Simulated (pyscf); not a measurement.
Addition across a multiple bond or ene-type step: O=Ru(=O)(=O)=O (SMILES [O]=[Ru](=[O])(=[O])=[O]) + H₃C–OH (SMILES CO) → H₃C–O–Ru(=O)(=O)(=O)–OH (SMILES C[O][Ru](=[O])(=[O])(=[O])[OH])

Gas phase, singlet surface, charge 0. Bonds broken: O7–H11. Bonds formed: Ru2–O7, O5–H11. Structures and frequencies: ωB97X-D3(BJ)/def2-SVP in PySCF.

Transition state (Å):

```xyz
11

O     -0.4960    -1.1176     1.9427
Ru    -1.6280    -0.4644     0.9427
O     -1.3526    -0.8803    -0.6359
O     -3.0677    -1.1987     1.3240
O     -2.2479     1.1692     1.3892
C      0.3781     1.3052    -0.7306
O     -0.2028     1.1052     0.5306
H     -0.3642     1.2484    -1.5494
H      1.1648     0.5565    -0.9205
H      0.8419     2.3063    -0.7477
H     -1.2999     1.6303     0.9950
```

One imaginary mode, 1149i cm⁻¹; descent along it reached the two sides named, in the forms told below.

```csv
bond,change,reactant side (Å),saddle,product side
O7–H11,breaks,0.965,1.302,1.836
Ru2–O7,forms,2.7,2.160,1.958
O5–H11,forms,2.8,1.125,0.975
```

Electronic energies relative to the separated reactants (kcal/mol):

| level | barrier | reaction energy | reverse barrier |
|---|---|---|---|
| ωB97X-D3(BJ)/def2-TZVP | 29.4 | +19.6 | 9.8 |
| PBE/def2-TZVP | 23.4 | +16.7 | 6.8 |
| r²SCAN/def2-TZVP | 22.2 | +13.6 | 8.6 |
| B3LYP-D3(BJ)/def2-TZVP | 26.2 | +17.1 | 9.1 |
| PBE0-D3(BJ)/def2-TZVP | 26.1 | +17.7 | 8.4 |
| M06-2X/def2-TZVP | 29.6 | +20.6 | 9.0 |
| ωB97M-D3(BJ)/def2-TZVP | 30.5 | +21.1 | 9.3 |

With ωB97M-D3(BJ)/def2-TZVP energies and thermal terms (ideal gas, 1 atm, RRHO with modes under 100 cm⁻¹ raised to 100, one conformer, R ln 2 for chiral ones without a mode under 150 cm⁻¹), in kcal/mol:

```tsv
T (K)	ΔH‡	ΔG‡	ΔH	ΔG
298	28.6	39.4	+22.1	+33.1
600	29.0	50.2	+23.1	+44.0
900	29.8	60.6	+24.3	+54.1
1200	30.6	70.8	+25.5	+63.9
```

On the reactant side the descent ends in a complex (not fully relaxed), 6.0 kcal/mol under the separated species and 35.4 kcal/mol under the saddle at ωB97X-D3(BJ)/def2-TZVP. This is the saddle that the search found; another between the same sides may lie lower. 2 of the closed-shell references are unstable towards spin polarisation; treat their single-reference values with care. Elements past Kr carry the def2 core potentials, without spin-orbit coupling.
